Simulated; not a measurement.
Reaction (hydrogenolysis of a C–N bond): `CC(C)CN` + H₂ → `CC(C)C` + NH₃

Computed with an electronic-structure code on PBE0-D4/def2-TZVP structures; ΔE is electronic, products minus reactants. CCSD(T)/CBS is the MP2 limit (def2-TZVPP, def2-QZVPP) plus CCSD(T) − MP2 in def2-TZVPP, frozen cores. This one scheme is used for every species. Functionals use def2-TZVPP. B3LYP here is the variant with VWN-RPA as its local correlation; programs differ in this. HSE06 is defined as in plane-wave codes. One conformer a species, not always the lowest.

`CC(C)CN`:

Z-matrix (Å, degrees):
```
C
C 1 1.520
H 1 1.095 2 110.6
H 1 1.093 2 111.9 3 120.4
H 1 1.093 2 111.2 3 -119.5
C 2 1.521 1 111.0 3 61.9
C 2 1.531 1 111.9 3 -61.4
H 2 1.099 1 108.2 3 -179.5
H 6 1.093 2 111.5 1 58.0
H 6 1.093 2 111.4 1 178.6
H 6 1.095 2 110.7 1 -61.6
N 7 1.450 2 117.3 1 -61.0
H 7 1.096 2 108.6 1 176.5
H 7 1.097 2 108.7 1 61.7
H 12 1.012 7 111.1 2 62.7
H 12 1.013 7 110.7 2 -56.1
```

H₂:

Z-matrix (Å, degrees):
```
H
H 1 0.746
```

`CC(C)C`:

Z-matrix (Å, degrees):
```
C
C 1 1.522
H 1 1.093 2 111.4
H 1 1.093 2 111.4 3 120.6
H 1 1.095 2 110.6 3 -119.7
C 2 1.522 1 111.0 3 -178.3
C 2 1.522 1 111.0 3 57.8
H 2 1.098 1 107.9 3 -60.2
H 6 1.093 2 111.4 1 178.4
H 6 1.095 2 110.6 1 -61.9
H 6 1.093 2 111.4 1 57.8
H 7 1.093 2 111.4 1 -178.3
H 7 1.095 2 110.6 1 62.0
H 7 1.093 2 111.4 1 -57.7
```

NH₃:

```xyz
4

N    -0.032    0.231    0.158
H    -0.847   -0.368    0.199
H     0.120    0.460   -0.817
H     0.760   -0.323    0.460
```

```csv
level,ΔE (kJ/mol),difference from CCSD(T)/CBS
PBE-D4,-90.7,5.4
BLYP-D4,-91.1,5.0
r2SCAN-D4,-94.1,2.0
PBE0-D4,-94.6,1.5
B3LYP-D4,-95.1,1.0
r2SCANh-D4,-95.2,0.9
r2SCAN0-D4,-96.7,-0.6
HSE06-D4,-94.9,1.2
CAM-B3LYP-D4,-96.0,0.1
ωB97X-V,-93.0,3.1
ωB97M-V,-94.6,1.5
B2PLYP,-100.2,-4.1
PBE-QIDH,-97.7,-1.6
PBE,-95.8,0.3
revPBE,-100.5,-4.4
BLYP,-101.9,-5.8
r2SCAN,-95.7,0.4
PBE0,-99.1,-3.0
B3LYP,-103.1,-7.0
r2SCANh,-96.9,-0.8
r2SCAN0,-98.5,-2.4
HSE06,-99.0,-2.9
BHLYP,-105.2,-9.1
CAM-B3LYP,-100.5,-4.4
RPA@PBE/def2-TZVPP,-92.0,4.1
HF/def2-SVP,-105.1,-9.0
MP2/def2-SVP,-87.2,8.9
CCSD/def2-SVP,-91.3,4.8
CCSD(T)/def2-SVP,-87.7,8.4
HF/def2-TZVPP,-111.7,-15.6
MP2/def2-TZVPP,-94.7,1.4
SCS-MP2/def2-TZVPP,-96.6,-0.5
CCSD/def2-TZVPP,-99.4,-3.3
CCSD(T)/def2-TZVPP,-95.4,0.7
HF/def2-QZVPP,-112.0,-15.9
MP2/def2-QZVPP,-95.2,0.9
SCS-MP2/def2-QZVPP,-97.2,-1.1
HF/CBS(def2),-112.0,-15.9
MP2/CBS(def2),-95.4,0.7
CCSD/CBS(def2),-100.1,-4.0
CCSD(T)/CBS,-96.1,0
```

Largest T1 diagnostic among the species: 0.009.

From BLYP to BHLYP (50 % exact exchange), in def2-TZVPP and without D4, ΔE moves by −3.3 kJ/mol. In def2-TZVPP, CCSD(T) changes the Hartree–Fock value by +16.3 kJ/mol (the triples alone add +4.0 kJ/mol) and MP2 changes it by +17.0 kJ/mol. At CCSD(T), def2-SVP lies +8.4 kJ/mol from the extrapolated value and def2-TZVPP +0.7 kJ/mol.

CCSD(T)/CBS has its own doubt, a few kJ/mol and more with outer-core shells, so smaller differences from it don't rank the levels.

Wall times of runs on species here (2 to 16 atoms): BLYP-D4/def2-TZVPP single point (4 runs), 0.1 to 2.7 s each on 2 to 4 threads; CCSD(T)/def2-SVP single point (4 runs), 0.1 to 11 s each on 2 to 4 threads; B3LYP-D4/def2-TZVPP single point (4 runs), 0.1 to 6.5 s each on 2 to 4 threads; wB97X-V/def2-TZVPP single point (4 runs), 0.15 to 9.5 s each on 2 to 4 threads; CCSD(T)/def2-QZVPP single point (2 runs), 0.15 to 10 s each on 2 threads; PBE0-D4/def2-TZVP vibrational analysis (4 runs), 0.15 s to 4.1 min each on 2 to 4 threads. They ran on AMD EPYC 7R13 or Intel Xeon 6975P-C (where recorded). Some hosts were shared, and the program was a development build.
